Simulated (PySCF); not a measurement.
PySCF input:

```python
from pyscf import gto, scf, dft

mol = gto.M(
    atom='''
    C     0.00645702    0.00137118    1.45419528
    C     0.00055087    0.00011698    0.12406297
    H     0.00482541    0.92504598    2.01974462
    H     0.01311859   -0.92123548    2.02144868
    C    -0.00871144    1.26990929   -0.67778781
    H    -0.00983323    2.15257845   -0.03893565
    H     0.86531059    1.32034450   -1.33448046
    H    -0.88895351    1.31247184   -1.32668362
    C     0.00270273   -1.27118527   -0.67544245
    H     0.00950511   -2.15264813   -0.03496206
    H    -0.87711609   -1.32285146   -1.32425130
    H     0.87714802   -1.31497880   -1.33204813
    ''',
    basis='def2-tzvpd',
    charge=0,
    spin=0,
    verbose=4,
)

mf = dft.RKS(mol, xc='tpssh').density_fit(auxbasis='def2-universal-jkfit')
mf.grids.level = 3
mf.conv_tol = 1e-9
mf.max_cycle = 100
mf.max_memory = 1500
mf.kernel()
if not mf.converged:
    mf = mf.newton()
    mf.kernel(mf.make_rdm1())
mf.analyze()
```

Task: Predict the final energy.

Result: -157.29658 Eh (TPSSh/def2-TZVPD).
